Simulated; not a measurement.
Breaking the Na1–Cl2 bond in NaCl (multiplicity 1 held). Energies count from the point at 2.363 Å.


Restricted levels (R-, RO-) in cc, def2 and unpolarised 6-31G sets keep to the state of the molecule at rest. Full CI gives the lowest state of the spin. Left out are points that failed, MP2 points that dive below the minimum, coupled-cluster points behind a jump of the amplitudes or a sharp parting from full CI or MRCI, small-basis points behind a change of solution, and semi-empirical points at long bonds. Levels need not reach the same state.

Correlated levels freeze the cores.

The values were computed with an electronic-structure code.

Energies in kJ/mol.

```
R (Å)  R-SCS-MP2/6-31G  R-CCSD/6-31G  R-CCSDT/6-31G  R-CCSDT(Q)/6-31G  FCI/6-31G
-----  ---------------  ------------  -------------  ----------------  ---------
1.890              186           186            186               186        186
2.127               41            42             42                42         42
2.363                0             0              0                 0          0
2.599                3             3              3                 3          3
2.836               25            24             24                24         24
3.190               70            69             69                69         69
3.544              116           115            114               114        114
4.135              183           181            181               181        181
4.726              235           233            233               233        233
5.435              281           279            279               279        279
6.380              326           331            321               322        322
7.561              365      left out       left out          left out        334
9.452              403      left out       left out          left out        334
```

Doubts at one or more of the structures used: a restricted determinant that unrestricted orbitals would lower (R-SCS-MP2/6-31G, R-CCSD/6-31G, R-CCSDT/6-31G, R-CCSDT(Q)/6-31G); T1 above 0.05 (R-CCSD/6-31G, R-CCSDT/6-31G, R-CCSDT(Q)/6-31G).
